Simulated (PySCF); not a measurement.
Compound: C2H4NP.
Numbering: `[N:1]#[C:2][CH2:3][PH2:4]` (hydrogens: H5, H6 on C3; H7, H8 on P4)

The same species was optimised twice, with GFN2-xTB and with PBE0-D3(BJ)/def2-SVP (PySCF), and the same property calculations (PySCF, gas phase) were run on both structures.

```
  coordinate  GFN2-xTB  PBE0-D3(BJ)/def2-SVP  change
   P4–H7 (Å)     1.396                 1.427  +0.031
   P4–H8 (Å)     1.396                 1.427  +0.031
   C2–C3 (Å)     1.432                 1.449  +0.017
   N1≡C2 (Å)     1.144                 1.158  +0.014
   C3–H5 (Å)     1.094                 1.102  +0.008
   C3–H6 (Å)     1.094                 1.102  +0.008
   C3–P4 (Å)     1.881                 1.881   0.000
C2–C3–P4 (°)     110.6                 115.3    +4.7
H5–C3–H6 (°)     108.7                 106.6    -2.1
H7–P4–H8 (°)      91.9                  93.4    +1.5
C3–P4–H7 (°)      95.2                  96.3    +1.1
C3–P4–H8 (°)      95.1                  96.3    +1.2
P4–C3–H6 (°)     108.5                 107.6    -0.9
P4–C3–H5 (°)     108.5                 107.6    -0.9
N1–C2–C3 (°)     177.5                 178.3    +0.8
```

Rotational constants: A = 19364, B = 3208, C = 2865 MHz (GFN2-xTB) against A = 20723, B = 2983, C = 2713 MHz (PBE0-D3(BJ)/def2-SVP). Point groups within 0.08 Å: Cs and Cs.

On the GFN2-xTB structure: lowest singlet, TDDFT (eV) 6.47 [PBE0/def2-SVPD]; lowest triplet, Tamm–Dancoff (eV) 5.24 [PBE0/def2-SVPD]; isotropic polarisability (au) 53.4 [PBE0/def2-SVPD]; HOMO (eV) -7.98 [PBE0/def2-SVPD]; LUMO (eV) -0.33 [PBE0/def2-SVPD]; dipole (D) 3.17 [PBE0/def2-SVPD]; HOMO (eV) -8.00 [PBE0/pcSseg-1]; LUMO (eV) -0.19 [PBE0/pcSseg-1]; dipole (D) 2.95 [PBE0/pcSseg-1]; GIAO shielding of N1 (ppm) -34.6 [PBE0/pcSseg-1]; GIAO shielding of C2 (ppm) 62.9 [PBE0/pcSseg-1]; GIAO shielding of C3 (ppm) 184.2 [PBE0/pcSseg-1]; GIAO shielding of P4 (ppm) 462.1 [PBE0/pcSseg-1]; N1s of N1 (eV) 404.93 [delta-SCF UKS SCAN, pcX-2 on the ionised atom, pcseg-1 elsewhere, spin-free X2C]; C1s of C2 (eV) 292.30 [delta-SCF UKS SCAN, pcX-2 on the ionised atom, pcseg-1 elsewhere, spin-free X2C]; C1s of C3 (eV) 292.43 [delta-SCF UKS SCAN, pcX-2 on the ionised atom, pcseg-1 elsewhere, spin-free X2C]; P1s of P4 (eV) 2150.87 [delta-SCF UKS SCAN, pcX-2 on the ionised atom, pcseg-1 elsewhere, spin-free X2C]; P2p of P4 (eV) 137.61 [delta-SCF UKS SCAN, pcX-2 on the ionised atom, pcseg-1 elsewhere, spin-free X2C].

**Question.** What do these properties become on the PBE0-D3(BJ)/def2-SVP structure?

**Answer.** 
```json
{"property": "lowest singlet, TDDFT (eV)", "level": "PBE0/def2-SVPD", "on GFN2-xTB": "6.47", "on PBE0-D3(BJ)/def2-SVP": "6.47", "change": "0.00"}
{"property": "lowest triplet, Tamm–Dancoff (eV)", "level": "PBE0/def2-SVPD", "on GFN2-xTB": "5.24", "on PBE0-D3(BJ)/def2-SVP": "5.25", "change": "+0.01"}
{"property": "isotropic polarisability (au)", "level": "PBE0/def2-SVPD", "on GFN2-xTB": "53.4", "on PBE0-D3(BJ)/def2-SVP": "54.6", "change": "+1.2"}
{"property": "HOMO (eV)", "level": "PBE0/def2-SVPD", "on GFN2-xTB": "-7.98", "on PBE0-D3(BJ)/def2-SVP": "-8.03", "change": "-0.05"}
{"property": "LUMO (eV)", "level": "PBE0/def2-SVPD", "on GFN2-xTB": "-0.33", "on PBE0-D3(BJ)/def2-SVP": "-0.36", "change": "-0.03"}
{"property": "dipole (D)", "level": "PBE0/def2-SVPD", "on GFN2-xTB": "3.17", "on PBE0-D3(BJ)/def2-SVP": "3.22", "change": "+0.05"}
{"property": "energy, GFN2-xTB geometry as zero (kcal/mol)", "level": "PBE0/def2-SVPD", "on GFN2-xTB": "0.0", "on PBE0-D3(BJ)/def2-SVP": "-1.4", "change": "-1.4"}
{"property": "HOMO (eV)", "level": "PBE0/pcSseg-1", "on GFN2-xTB": "-8.00", "on PBE0-D3(BJ)/def2-SVP": "-8.05", "change": "-0.05"}
{"property": "LUMO (eV)", "level": "PBE0/pcSseg-1", "on GFN2-xTB": "-0.19", "on PBE0-D3(BJ)/def2-SVP": "-0.23", "change": "-0.04"}
{"property": "dipole (D)", "level": "PBE0/pcSseg-1", "on GFN2-xTB": "2.95", "on PBE0-D3(BJ)/def2-SVP": "3.01", "change": "+0.06"}
{"property": "energy, GFN2-xTB geometry as zero (kcal/mol)", "level": "PBE0/pcSseg-1", "on GFN2-xTB": "0.0", "on PBE0-D3(BJ)/def2-SVP": "-1.2", "change": "-1.2"}
{"property": "GIAO shielding of N1 (ppm)", "level": "PBE0/pcSseg-1", "on GFN2-xTB": "-34.6", "on PBE0-D3(BJ)/def2-SVP": "-40.6", "change": "-6.0"}
{"property": "GIAO shielding of C2 (ppm)", "level": "PBE0/pcSseg-1", "on GFN2-xTB": "62.9", "on PBE0-D3(BJ)/def2-SVP": "60.9", "change": "-2.0"}
{"property": "GIAO shielding of C3 (ppm)", "level": "PBE0/pcSseg-1", "on GFN2-xTB": "184.2", "on PBE0-D3(BJ)/def2-SVP": "180.9", "change": "-3.3"}
{"property": "GIAO shielding of P4 (ppm)", "level": "PBE0/pcSseg-1", "on GFN2-xTB": "462.1", "on PBE0-D3(BJ)/def2-SVP": "459.7", "change": "-2.4"}
{"property": "N1s of N1 (eV)", "level": "delta-SCF UKS SCAN, pcX-2 on the ionised atom, pcseg-1 elsewhere, spin-free X2C", "on GFN2-xTB": "404.93", "on PBE0-D3(BJ)/def2-SVP": "405.03", "change": "+0.10"}
{"property": "C1s of C2 (eV)", "level": "delta-SCF UKS SCAN, pcX-2 on the ionised atom, pcseg-1 elsewhere, spin-free X2C", "on GFN2-xTB": "292.30", "on PBE0-D3(BJ)/def2-SVP": "292.39", "change": "+0.09"}
{"property": "C1s of C3 (eV)", "level": "delta-SCF UKS SCAN, pcX-2 on the ionised atom, pcseg-1 elsewhere, spin-free X2C", "on GFN2-xTB": "292.43", "on PBE0-D3(BJ)/def2-SVP": "292.49", "change": "+0.06"}
{"property": "P1s of P4 (eV)", "level": "delta-SCF UKS SCAN, pcX-2 on the ionised atom, pcseg-1 elsewhere, spin-free X2C", "on GFN2-xTB": "2150.87", "on PBE0-D3(BJ)/def2-SVP": "2150.98", "change": "+0.11"}
{"property": "P2p of P4 (eV)", "level": "delta-SCF UKS SCAN, pcX-2 on the ionised atom, pcseg-1 elsewhere, spin-free X2C", "on GFN2-xTB": "137.61", "on PBE0-D3(BJ)/def2-SVP": "137.70", "change": "+0.09"}
```

The heavy atoms differ by 0.058 Å rms after alignment. Among all bonds P4–H7 and P4–H8 change most and about equally (+0.031 Å). Changes are differences of the printed values. Neither structure is proved a minimum here.

Shape of the structure used: `[N:1]#[C:2][CH2:3][PH2:4]`: H–P4–C3–C2 -47°, H–P4–C3–C2 47°.

Time and hardware: 7 timed runs behind this (inputs of 8 atoms) needed 6.2 to 43 s of wall time each (median 14 s), on one thread of Intel Xeon Platinum 8488C (where recorded). For example: PBE0/pcSseg-1 NMR shielding (2 runs), 6.2 to 17 s each; PBE0-D3(BJ)/def2-SVP geometry optimisation, 12 s; TDDFT PBE0/def2-SVPD (2 runs), 11 to 18 s each. Each time covers all that its run computed. Some hosts were shared, so the times are rough.
